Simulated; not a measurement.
Born–Oppenheimer molecular dynamics of ClH5NSi (8 atoms, charge 0, multiplicity 2). It starts at the highest image of a converged band, a first-order saddle point between two minima.

All numbers below come from UKS PBE0-D4/6-31G* in the program.

```json
{
  "ensemble": "NVE (velocity Verlet)",
  "time step": "0.5 fs",
  "steps asked": "200",
  "starting velocities drawn for": "300 K",
  "seed": "5581"
}
```

Frames 1 fs apart, positions in Å, forces in eV/Å.

Velocities at 30 fs (Å/ps):

```
Si 0.88 -0.61 8.28
Cl -0.47 -0.80 -11.83
H 17.37 7.98 3.61
H -6.16 -1.93 10.49
N 2.04 2.99 8.68
H 1.66 -1.53 -6.80
H -11.34 -5.27 -10.74
H -38.14 4.21 68.19
```

```xyz
8
Properties=species:S:1:pos:R:3:forces:R:3 time_fs=30 energy_less_start_eV=-0.556 T=1017
Si -0.113 -0.030 0.060 0.33 0.29 2.02
Cl 0.143 -0.115 2.314 -0.05 -0.09 -2.05
H 1.248 0.130 -0.525 -0.20 0.01 0.11
H -1.008 1.141 -0.002 0.02 0.05 -0.18
N -0.837 -1.378 -0.672 -0.69 0.01 0.23
H -1.758 -1.703 -0.376 0.34 0.18 -0.16
H -0.263 -2.141 -0.968 0.31 -0.45 -0.12
H -0.790 0.081 4.651 -0.05 0.01 0.16
8
Properties=species:S:1:pos:R:3:forces:R:3 time_fs=31 energy_less_start_eV=-0.603 T=1077
Si -0.112 -0.031 0.069 0.56 0.42 1.86
Cl 0.142 -0.115 2.302 -0.04 -0.10 -1.88
H 1.264 0.138 -0.521 -0.47 -0.03 0.21
H -1.014 1.140 0.008 0.06 0.01 -0.20
N -0.835 -1.375 -0.664 -0.40 -0.38 -0.02
H -1.755 -1.704 -0.383 0.13 0.19 -0.07
H -0.273 -2.148 -0.979 0.19 -0.13 -0.02
H -0.829 0.085 4.719 -0.04 0.01 0.12
8
Properties=species:S:1:pos:R:3:forces:R:3 time_fs=32 energy_less_start_eV=-0.639 T=1124
Si -0.111 -0.031 0.078 0.69 0.53 1.69
Cl 0.142 -0.116 2.289 -0.02 -0.11 -1.70
H 1.276 0.146 -0.515 -0.65 -0.06 0.27
H -1.019 1.138 0.016 0.10 -0.02 -0.21
N -0.834 -1.372 -0.655 0.04 -0.78 -0.33
H -1.751 -1.702 -0.392 -0.16 0.17 0.05
H -0.281 -2.157 -0.990 0.03 0.27 0.13
H -0.867 0.089 4.790 -0.03 0.01 0.09
8
Properties=species:S:1:pos:R:3:forces:R:3 time_fs=33 energy_less_start_eV=-0.669 T=1163
Si -0.109 -0.032 0.088 0.72 0.61 1.51
Cl 0.141 -0.117 2.276 -0.01 -0.12 -1.48
H 1.281 0.153 -0.506 -0.73 -0.08 0.28
H -1.024 1.136 0.021 0.13 -0.05 -0.21
N -0.832 -1.370 -0.646 0.38 -1.06 -0.57
H -1.748 -1.700 -0.399 -0.41 0.14 0.15
H -0.289 -2.162 -1.000 -0.07 0.56 0.26
H -0.906 0.094 4.861 -0.02 0.00 0.07
8
Properties=species:S:1:pos:R:3:forces:R:3 time_fs=34 energy_less_start_eV=-0.703 T=1207
Si -0.108 -0.032 0.098 0.64 0.63 1.32
Cl 0.141 -0.118 2.263 0.02 -0.13 -1.24
H 1.280 0.159 -0.495 -0.69 -0.09 0.26
H -1.027 1.134 0.025 0.15 -0.06 -0.21
N -0.831 -1.369 -0.638 0.46 -1.16 -0.67
H -1.749 -1.695 -0.405 -0.49 0.15 0.18
H -0.297 -2.163 -1.008 -0.06 0.64 0.31
H -0.946 0.098 4.932 -0.02 0.00 0.05
8
Properties=species:S:1:pos:R:3:forces:R:3 time_fs=35 energy_less_start_eV=-0.743 T=1259
Si -0.106 -0.031 0.109 0.44 0.61 1.12
Cl 0.140 -0.119 2.249 0.04 -0.14 -0.97
H 1.272 0.165 -0.481 -0.55 -0.08 0.19
H -1.028 1.131 0.026 0.15 -0.05 -0.20
N -0.828 -1.368 -0.631 0.22 -1.06 -0.59
H -1.755 -1.690 -0.410 -0.36 0.21 0.16
H -0.306 -2.158 -1.013 0.07 0.50 0.25
H -0.985 0.103 5.004 -0.01 0.00 0.04
8
Properties=species:S:1:pos:R:3:forces:R:3 time_fs=36 energy_less_start_eV=-0.779 T=1304
Si -0.104 -0.031 0.120 0.15 0.54 0.89
Cl 0.140 -0.120 2.235 0.07 -0.15 -0.65
H 1.259 0.170 -0.465 -0.31 -0.05 0.08
H -1.029 1.127 0.026 0.14 -0.03 -0.19
N -0.826 -1.368 -0.623 -0.23 -0.78 -0.37
H -1.764 -1.682 -0.413 -0.09 0.29 0.10
H -0.314 -2.147 -1.015 0.28 0.18 0.11
H -1.025 0.107 5.077 -0.01 0.00 0.02
8
Properties=species:S:1:pos:R:3:forces:R:3 time_fs=37 energy_less_start_eV=-0.798 T=1329
Si -0.102 -0.030 0.132 -0.20 0.44 0.63
Cl 0.139 -0.121 2.221 0.10 -0.16 -0.29
H 1.243 0.174 -0.449 0.00 -0.02 -0.06
H -1.028 1.124 0.024 0.11 0.01 -0.17
N -0.824 -1.369 -0.616 -0.68 -0.40 -0.10
H -1.774 -1.671 -0.415 0.19 0.33 0.04
H -0.320 -2.136 -1.017 0.48 -0.20 -0.06
H -1.065 0.112 5.150 -0.01 0.00 0.02
8
Properties=species:S:1:pos:R:3:forces:R:3 time_fs=38 energy_less_start_eV=-0.799 T=1330
Si -0.100 -0.030 0.143 -0.57 0.32 0.32
Cl 0.139 -0.122 2.206 0.14 -0.18 0.11
H 1.227 0.178 -0.433 0.33 0.02 -0.20
H -1.026 1.121 0.020 0.07 0.06 -0.15
N -0.822 -1.369 -0.609 -0.90 -0.08 0.10
H -1.782 -1.658 -0.416 0.37 0.31 -0.02
H -0.320 -2.126 -1.019 0.57 -0.45 -0.17
H -1.104 0.116 5.223 0.00 0.00 0.01
8
Properties=species:S:1:pos:R:3:forces:R:3 time_fs=39 energy_less_start_eV=-0.789 T=1318
Si -0.098 -0.029 0.155 -0.89 0.20 -0.07
Cl 0.139 -0.123 2.192 0.18 -0.19 0.57
H 1.214 0.182 -0.419 0.61 0.05 -0.32
H -1.023 1.117 0.015 0.04 0.10 -0.13
N -0.821 -1.370 -0.602 -0.77 0.06 0.14
H -1.787 -1.641 -0.418 0.37 0.21 -0.04
H -0.316 -2.120 -1.022 0.46 -0.43 -0.14
H -1.144 0.121 5.296 0.00 0.00 0.00
8
Properties=species:S:1:pos:R:3:forces:R:3 time_fs=40 energy_less_start_eV=-0.770 T=1293
Si -0.097 -0.028 0.167 -1.08 0.11 -0.58
Cl 0.138 -0.124 2.178 0.23 -0.21 1.07
H 1.206 0.187 -0.408 0.76 0.07 -0.39
H -1.020 1.115 0.009 0.01 0.13 -0.10
N -0.821 -1.371 -0.595 -0.31 0.03 0.03
H -1.788 -1.623 -0.420 0.20 0.06 -0.05
H -0.307 -2.118 -1.027 0.20 -0.20 0.02
H -1.184 0.125 5.369 0.00 0.00 0.00
8
Properties=species:S:1:pos:R:3:forces:R:3 time_fs=41 energy_less_start_eV=-0.738 T=1251
Si -0.096 -0.027 0.178 -1.12 0.07 -1.20
Cl 0.138 -0.126 2.164 0.28 -0.23 1.61
H 1.206 0.193 -0.401 0.74 0.06 -0.38
H -1.017 1.115 0.001 -0.01 0.15 -0.07
N -0.820 -1.372 -0.588 0.30 -0.06 -0.14
H -1.787 -1.603 -0.423 -0.06 -0.10 -0.05
H -0.297 -2.118 -1.032 -0.13 0.11 0.23
H -1.224 0.130 5.442 0.00 0.00 0.00
```

Of the whole run (100 fs, mean temperature of the second half 876 K): The conserved energy stayed within 0.072 meV per atom of its start (net change 0.021 meV per atom), so the integration is sound. The kinetic energy rose, since the run started high on the potential surface and went downhill. It ends in pieces (ClH4NSi + H), so much of that is their flight and rotation, not heat. A run of 0.1 ps of so small a system gives no equilibrium averages.

The run took 4.7 min on 1 thread of AMD EPYC 9R45 96-Core Processor (Zen 5), on a shared host, peak memory 0.18 GiB.
